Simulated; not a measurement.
fcc Pt

Level of theory: PBE (PAW).

Run with plane-wave cutoff 500 eV, 14×10×1 k mesh (along the axes of the cell as run), Fermi–Dirac smearing 0.1 eV, scalar-relativistic PAW data made under PBE.

Cell: relaxed at this level.

- surface energy of the (310) face = 1.89 J/m²
- work function of the (310) face = 5.39 eV

The slab of 20 atoms is relaxed and unreconstructed.

Spin–orbit coupling is not included.

The computed numbers hold no vibrational or temperature effects.

The program is a code for electronic structure.
